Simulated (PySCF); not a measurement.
Species: ethoxyacetaldehyde, C4H8O2.
Cartesian coordinates in Å at the GFN2-xTB level; atoms count from 1:
```
atom  x, y, z in Å
C1     1.9645   -0.6376    0.7476
C2     0.5094   -0.2055    0.6946
O3     0.3169    0.5826   -0.4670
C4    -1.0063    1.0097   -0.6386
C5    -1.9326   -0.0849   -1.1162
O6    -3.1275   -0.0558   -1.0462
H7     2.2094   -1.2202   -0.1357
H8     2.6087    0.2364    0.7736
H9     2.1398   -1.2393    1.6346
H10   -0.1514   -1.0847    0.6708
H11    0.2515    0.3870    1.5865
H12   -0.9815    1.7747   -1.4242
H13   -1.4095    1.4713    0.2758
H14   -1.3920   -0.9343   -1.5778
```

Vertical excitations from PySCF (density fitting, frozen core in the response, grid level 2 and gas phase unless stated; continuum runs use non-equilibrium linear response for the excitations) on a GFN2-xTB geometry. Reference run:

| settings | S1, eV (f) | S2, eV (f) | S3, eV (f) | S4, eV (f) | S5, eV (f) | S6, eV (f) | T1, eV (Tamm–Dancoff) | mean α (au) |
| --- | --- | --- | --- | --- | --- | --- | --- | --- |
| PBE0/def2-SVPD, full TDDFT, 6 singlets | 4.10 (0.000) | 5.91 (0.001) | 7.06 (0.004) | 7.29 (0.021) | 7.45 (0.060) | 7.56 (0.008) | 3.49 | 57.9 |

**Question.** What do these settings give: HF/def2-SVPD, IEF-PCM acetonitrile, fitting basis def2-qzvpp-jkfit, level shift 0.2 Eh, TDHF, 12 singlets?

**Answer.** 
```tsv
settings	S1, eV (f)	S2, eV (f)	S3, eV (f)	S4, eV (f)	S5, eV (f)	S6, eV (f)	T1, eV (Tamm–Dancoff)	mean α (au)
HF/def2-SVPD, IEF-PCM acetonitrile, fitting basis def2-qzvpp-jkfit, level shift 0.2 Eh, TDHF, 12 singlets	4.99 (0.000)	9.11 (0.021)	9.28 (0.001)	9.42 (0.309)	9.67 (0.022)	9.96 (0.117)	4.40	67.8
```

S1 moves by +0.89 eV; functional and environment change together, so the shift can't be laid on one. States are counted by energy in each run and needn't keep their character from row to row.

**Question.** Which orbital pairs make up S1 in each run, and how does it sit against the orbital gap?

**Answer.** 
```csv
settings,S1 configurations (weight),S1 (eV),orbital gap (eV),S1 − gap (eV)
"PBE0/def2-SVPD, full TDDFT, 6 singlets",H→L 0.92,4.10,6.30,-2.20
"HF/def2-SVPD, IEF-PCM acetonitrile, fitting basis def2-qzvpp-jkfit, level shift 0.2 Eh, TDHF, 12 singlets","H→L+2 0.32, H→L+1 0.19, H→L+3 0.13",4.99,14.13,-9.14
```

One conformer (not necessarily the lowest) at the GFN2-xTB geometry, without vibrations or thermal averaging.

Wall time of the runs with 14 atoms in the input: TDDFT HF/def2-SVPD, 17 s; TDDFT PBE0/def2-SVPD, 40 s. They ran on one thread of Intel Xeon at 2.7 GHz. This isn't a like-for-like benchmark. The hosts were shared with other jobs.
